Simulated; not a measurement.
Antifluorite Na₂Se was calculated with G0W0@PBEsol (plane waves, hard PAW, contour deformation).

The cell has the measured lattice parameters. Conventional cell: a = 6.8090 Å, b = 6.8090 Å, c = 6.8090 Å, α = 90.00°, β = 90.00°, γ = 90.00°.

The quasiparticle gap at Γ at a fixed k mesh 4×4×4:

```
response cutoff           value (eV)
------------------------  ----------
100 eV, 329 empty bands        3.428
150 eV, 605 empty bands        3.498
200 eV, 931 empty bands        3.529
250 eV, 1301 empty bands       3.546
```

Q: Taking the value to converge with the response cutoff E as E^(−3/2), extrapolate from the last two rows.

A: With y = y∞ + c/w and weights w = 2828 and 3953 for the last two rows, y∞ = (w2 y2 − w1 y1)/(w2 − w1) = (3953 × 3.546 − 2828 × 3.529)/1125 = 3.589 eV, which lies 0.043 beyond the last row. Successive pairs of rows give 3.582, 3.586, 3.589. The limit also hangs on the law assumed, so its last digits aren't firm.

The other settings are not extrapolated, so this is the limit in one setting alone.

Spin–orbit coupling is not included.
